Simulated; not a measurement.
## ZrO₂ (P2₁/c, No. 14): smallest direct gap on the k points sampled by level of theory

No measured gap is used here.

```tsv
level (code)	value (eV)	cell (Å³/atom)
LDA	3.67	11.72
PBE+SOC	___	11.72
PBEsol+SOC	3.71	11.72
PBE-D3(BJ)	3.71	11.78
r²SCAN+SOC	4.27	11.72
r²SCAN+rVV10	4.22	11.68
HSE06	___	11.72
PBE0	___	11.73
r²SCAN0	6.42	11.73
```

**Question.** What belongs in the gaps?

**Answer.** 
- PBE+SOC, value (eV): 3.78
- HSE06, value (eV): 5.34
- PBE0, value (eV): 6.06

Computed values are for a static lattice. Spin–orbit coupling is included only where a level's name says +SOC; with heavier elements it mostly lowers gaps and can invert bands.  Values are at a measured cell (PBE0 and r²SCAN0 at a second, nearly equal one); PBE-D3(BJ) at the level's own relaxed cell; r²SCAN+rVV10 at the level's own equilibrium cell. Cutoffs and k meshes differ between the levels. The program's density-functional and Hartree–Fock values are scalar-relativistic unless marked +SOC, with PAW data made under PBE.
